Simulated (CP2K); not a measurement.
# C2HF2 (SMILES [CH]=C(F)F): UPBE/TZV2P-MOLOPT-PBE-GTH (core potential)

What is the vertical ionisation energy of C2HF2 at UPBE/TZV2P-MOLOPT-PBE-GTH (core potential)? 

Program for the calculation: CP2K 2026.2.

1 further run of the same task is left out (set aside as unsound or not needed).

## Step 1: The system as given

The species is C2HF2 (5 atoms), meant as a doublet with charge 0. As SMILES, `[CH]=C(F)F`. The coordinates come from a PBE0-D4/def2-TZVP relaxation.

Bond lengths: C1–C2 1.301 Å, C2–F3 1.313 Å, C2–F4 1.320 Å, C1–H5 1.072 Å. Angles: C1–C2–F3 125.0°, C1–C2–F4 125.4°, F3–C2–F4 109.6°, C2–C1–H5 140.6°.

## Step 2: The energy at UPBE/TZV2P-MOLOPT-PBE-GTH (core potential)

molecule.inp reads:

```
&GLOBAL
   PROJECT molecule
   RUN_TYPE ENERGY
   PRINT_LEVEL MEDIUM
&END

&FORCE_EVAL
   METHOD QUICKSTEP
   &DFT
      BASIS_SET_FILE_NAME BASIS_MOLOPT_UZH
      POTENTIAL_FILE_NAME POTENTIAL_UZH
      CHARGE 0
      MULTIPLICITY 2
      UKS T
      &QS
         METHOD GPW
         EPS_DEFAULT 1.0E-10
      &END
      # plane-wave cutoff in Ry
      &MGRID
         CUTOFF 400
         REL_CUTOFF 50
         NGRIDS 4
      &END
      &POISSON
         PERIODIC NONE
         POISSON_SOLVER MULTIPOLE
      &END
      # self-consistent field
      &SCF
         SCF_GUESS ATOMIC
         EPS_SCF 1.0E-06
         MAX_SCF 30
         &OT ON
            MINIMIZER CG
            PRECONDITIONER FULL_ALL
         &END
         &OUTER_SCF
            EPS_SCF 1.0E-06
            MAX_SCF 8
         &END
      &END
      &XC
         &XC_FUNCTIONAL PBE
         &END
      &END
      &PRINT
         &MOMENTS
            PERIODIC F
            REFERENCE COM
            MAX_MOMENT 1
         &END
         &MO_CUBES
            NLUMO 5
            NHOMO -1
            WRITE_CUBE F
         &END
         &HIRSHFELD OFF
         &END
      &END
   &END
   &SUBSYS
      &CELL
         ABC [angstrom] 8.7 9.9 8.5
         PERIODIC NONE
      &END
      &COORD
         UNIT bohr
         C     -0.0532903     1.7247530    -0.0281569
         C      0.3091592    -0.6918287     0.2354599
         F      1.9724961    -1.7228633     1.7621696
         F     -0.9308791    -2.4815883    -0.9832245
         H     -1.2029997     3.0320656    -1.0646717
      &END
      &TOPOLOGY
         &CENTER_COORDINATES
         &END
      &END
      &KIND C
         BASIS_SET TZV2P-MOLOPT-PBE-GTH-q4
         POTENTIAL GTH-PBE-q4
      &END
      &KIND F
         BASIS_SET TZV2P-MOLOPT-PBE-GTH-q7
         POTENTIAL GTH-PBE-q7
      &END
      &KIND H
         BASIS_SET TZV2P-MOLOPT-PBE-GTH-q1
         POTENTIAL GTH-PBE-q1
      &END
   &END
&END
```

Command:

```bash
OMP_NUM_THREADS=1 cp2k.psmp molecule.inp > molecule.out
```

Standard output:

```text
CP2K| version string:                                       CP2K version 2026.2
[...]
 GLOBAL| Method name                                                        CP2K
[...]
 GLOBAL| Run type                                                         ENERGY
[...]
 DFT| Spin unrestricted (spin-polarized) Kohn-Sham calculation               UKS
 DFT| Multiplicity                                                             2
[...]
 DFT| Charge                                                                   0
[...]
 FUNCTIONAL| PBE:
 QS| Method:                                                                 GPW
[...]
 QS| Density cutoff [a.u.]:                                                200.0
[...]
 QS| Relative density cutoff [a.u.]:                                        25.0
[...]
                             - Atoms:                                          5
[...]
                             - Spherical basis functions:                    130
[...]
 Number of electrons:                                                         12
[...]
     1 OT CG       0.15E+00    1.4     0.06857358       -57.9327172728 -5.79E+01
[...]
    25 OT CG       0.24E+00    1.5     0.00000092       -60.3307541023 -8.84E-10
  *** SCF run converged in    25 steps ***
[...]
  Overlap energy of the core charge distribution:               0.00000238273814
  Self energy of the core charge distribution:               -156.77629505383575
  Core Hamiltonian energy:                                     45.03306402562670
  Hartree energy:                                              64.50357504634867
  Exchange-correlation energy:                                -13.09110050313542
  Total energy:                                               -60.33075410225767
[...]
                     Mulliken Population Analysis
 #  Atom  Element  Kind  Atomic population (alpha,beta) Net charge  Spin moment
       1     C        1         2.521816     1.467069     0.011114     1.054747
       2     C        1         1.732777     1.805137     0.462085    -0.072360
       3     F        2         3.630104     3.620018    -0.250122     0.010086
       4     F        2         3.643819     3.611801    -0.255620     0.032017
       5     H        3         0.471484     0.495974     0.032542    -0.024490
 # Total charge and spin       12.000000    11.000000    -0.000000     1.000000
[...]
  Dipole moment [Debye]
    X= -0.5236370E+00 Y=  0.8864225E+00 Z= -0.4640098E+00  Total=      1.1292678
[...]
 WARNING : did not converge in ot_eigensolver
 number of iterations          299  exceeded maximum
 current gradient / target gradient   3.9740501151813522E-004  /    1.0000000000000001E-005
[...]
 WARNING : did not converge in ot_eigensolver
 number of iterations          299  exceeded maximum
 current gradient / target gradient   4.5993984604938808E-004  /    1.0000000000000001E-005
[...]
 HOMO - LUMO gap [eV] :    2.418258
 ENERGY| Total FORCE_EVAL ( QS ) energy [hartree]            -60.330754102257671
[...]
```

Wall time 61 s (1 thread of Arm Neoverse V1, shared host); peak memory 0.77 GiB.

## Step 3: The singlet cation

calc.inp reads:

```
&FORCE_EVAL
  METHOD Quickstep
  &DFT
    BASIS_SET_FILE_NAME BASIS_MOLOPT_UZH
    POTENTIAL_FILE_NAME POTENTIAL_UZH
    CHARGE 1
    &QS
      METHOD GPW
      EPS_DEFAULT 1.0E-10
    &END
    &MGRID
      CUTOFF 400
      REL_CUTOFF 50
      NGRIDS 4
    &END
    &POISSON
      PERIODIC NONE
      POISSON_SOLVER MULTIPOLE
    &END
    &SCF
      SCF_GUESS ATOMIC
      EPS_SCF 1.0E-06
      MAX_SCF 30
      &OT
        MINIMIZER CG
        PRECONDITIONER FULL_ALL
      &END
      &OUTER_SCF
        EPS_SCF 1.0E-06
        MAX_SCF 10
      &END
    &END
    &XC
      &XC_FUNCTIONAL PBE
      &END
    &END
    &PRINT
      &MOMENTS
        PERIODIC F
        REFERENCE COM
        MAX_MOMENT 1
      &END
      &MO_CUBES
        NLUMO 1
        NHOMO -1
        WRITE_CUBE F
      &END
      &HIRSHFELD OFF
      &END
    &END
  &END
  &SUBSYS
    &CELL
      ABC 8.7 9.9 8.5
      PERIODIC NONE
    &END
    &COORD
      C     -0.028200     0.912700    -0.014900
      C      0.163600    -0.366100     0.124600
      F      1.043800    -0.911700     0.932500
      F     -0.492600    -1.313200    -0.520300
      H     -0.636600     1.604500    -0.563400
    &END
    &TOPOLOGY
      &CENTER_COORDINATES
      &END
    &END
    &KIND C
      BASIS_SET TZV2P-MOLOPT-PBE-GTH-q4
      POTENTIAL GTH-PBE-q4
    &END
    &KIND F
      BASIS_SET TZV2P-MOLOPT-PBE-GTH-q7
      POTENTIAL GTH-PBE-q7
    &END
    &KIND H
      BASIS_SET TZV2P-MOLOPT-PBE-GTH-q1
      POTENTIAL GTH-PBE-q1
    &END
  &END
&END
&GLOBAL
  PROJECT calc
  RUN_TYPE ENERGY
  PRINT_LEVEL MEDIUM
&END
```

Command:

```bash
OMP_NUM_THREADS=1 cp2k.psmp calc.inp > calc.out
```

Standard output:

```text
CP2K| version string:                                       CP2K version 2026.2
[...]
 GLOBAL| Method name                                                        CP2K
[...]
 GLOBAL| Run type                                                         ENERGY
[...]
 DFT| Spin restricted Kohn-Sham (RKS) calculation                            RKS
 DFT| Multiplicity                                                             1
[...]
 DFT| Charge                                                                   1
[...]
 FUNCTIONAL| PBE:
 QS| Method:                                                                 GPW
[...]
 QS| Density cutoff [a.u.]:                                                200.0
[...]
 QS| Relative density cutoff [a.u.]:                                        25.0
[...]
                             - Atoms:                                          5
[...]
                             - Spherical basis functions:                    130
[...]
 Number of electrons:                                                         22
[...]
     1 OT CG       0.15E+00    0.8     0.16459968       -57.1982389807 -5.72E+01
[...]
     7 OT CG       0.12E+00    0.9     0.00000057       -59.9210051214 -2.04E-10
  *** SCF run converged in     7 steps ***
[...]
  Overlap energy of the core charge distribution:               0.00000238273701
  Self energy of the core charge distribution:               -156.77629505383575
  Core Hamiltonian energy:                                     44.37291650135424
  Hartree energy:                                              65.17138777368123
  Exchange-correlation energy:                                -12.68901672529746
  Total energy:                                               -59.92100512136072
[...]
                     Mulliken Population Analysis
 #  Atom  Element  Kind  Atomic population                           Net charge
       1     C        1          3.639602                              0.360398
       2     C        1          3.317791                              0.682209
       3     F        2          7.147667                             -0.147667
       4     F        2          7.116881                             -0.116881
       5     H        3          0.778059                              0.221941
 # Total charge                             22.000000                  1.000000
[...]
  Dipole moment [Debye]
    X= -0.1041467E+01 Y=  0.4885911E+01 Z= -0.8237376E+00  Total=      5.0631335
[...]
 WARNING : did not converge in ot_eigensolver
 number of iterations          299  exceeded maximum
 current gradient / target gradient   5.5667460397256873E-005  /    1.0000000000000001E-005
[...]
 HOMO - LUMO gap [eV] :    0.314010
 ENERGY| Total FORCE_EVAL ( QS ) energy [hartree]            -59.921005121360722
[...]
```

Run time: 53 s. Hardware: 1 thread of Arm Neoverse V1, shared host; peak memory 0.62 GiB.

## Step 4: Results

Level: UPBE/TZV2P-MOLOPT-PBE-GTH (core potential).

| quantity | value |
| --- | --- |
| doublet C2HF2: total energy | -60.33075 Eh |
| doublet C2HF2: dipole moment | 1.13 D |
| doublet C2HF2: HOMO energy (highest over α and β) | -6.51 eV |
| doublet C2HF2: LUMO energy (lowest over α and β) | -4.09 eV |
| doublet C2HF2: ⟨S²⟩ | 0.759 |
| singlet cation: total energy | -59.92101 Eh |
| singlet cation: HOMO energy | -15.22 eV |
| singlet cation: LUMO energy | -14.91 eV |
| singlet cation: HOMO–LUMO gap | 0.31 eV |
| vertical ionisation energy (to the singlet cation) | 11.150 eV |

What this shows: Removing an electron at fixed nuclei costs 11.15 eV (1076 kJ/mol). Only the singlet of the ionised species was computed; a triplet could lie lower.
